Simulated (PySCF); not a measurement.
Predicted microwave data (PBE0-D3(BJ)/def2-SVP geometry optimisation, gas phase in PySCF) for one isomer of C3H4FNO:

- Rotational constants: A = 8023, B = 2104, C = 1951 MHz
- Dipole components: |μa| = 1.45 D, |μb| = 1.35 D, |μc| = 0.31 D
- Inertial defect: -44.09 u·Å²
- κ: -0.95

Question: Which candidate fits, each taken in the one conformer that was computed?
A. `[CH2:1]=[C:2]([F:3])[NH:4][CH:5]=[O:6]` with C1–C2–N4–C5 1°, C2–N4–C5–O6 0°
B. `[CH3:1][O:2][C@H:3]([F:4])[C:5]#[N:6]` with C1–O2–C3–F4 -71°
C. `[N:1]#[C:2][CH2:3][O:4][CH2:5][F:6]` with C2–C3–O4–C5 -68°, C3–O4–C5–F6 -66°

Answer: C. It is N#CCOCF, a near-prolate asymmetric top, point group C1. The candidates at the same level (rigid rotor, commonest isotopes):

```json
{"SMILES": "N#CCOCF", "A (MHz)": "8023", "B (MHz)": "2104", "C (MHz)": "1951", "μa (D)": "1.45", "μb (D)": "1.35", "μc (D)": "0.31", "Δ (u·Å²)": "-44.09", "point group": "C1", "rotor": "near-prolate asymmetric top"}
{"SMILES": "C=C(F)NC=O", "A (MHz)": "8229", "B (MHz)": "2593", "C (MHz)": "1972", "μa (D)": "0.73", "μb (D)": "2.71", "μc (D)": "0.05", "Δ (u·Å²)": "-0.02", "point group": "Cs", "rotor": "asymmetric top"}
{"SMILES": "CO[C@H](F)C#N", "A (MHz)": "7586", "B (MHz)": "2450", "C (MHz)": "1950", "μa (D)": "4.01", "μb (D)": "0.03", "μc (D)": "1.75", "Δ (u·Å²)": "-13.74", "point group": "C1", "rotor": "asymmetric top"}
```

`C=C(F)NC=O` has B 23 % too high; `CO[C@H](F)C#N` has B 16 % too high. No structure here is proved a minimum.

Cost: 3 timed runs behind this (PBE0-D3(BJ)/def2-SVP geometry optimisation; inputs of 10 atoms) took 23 to 39 s of wall time each, on one thread of Arm Neoverse V1 or Arm Neoverse V2 (where recorded). Some hosts were shared with other jobs, which can slow a run.
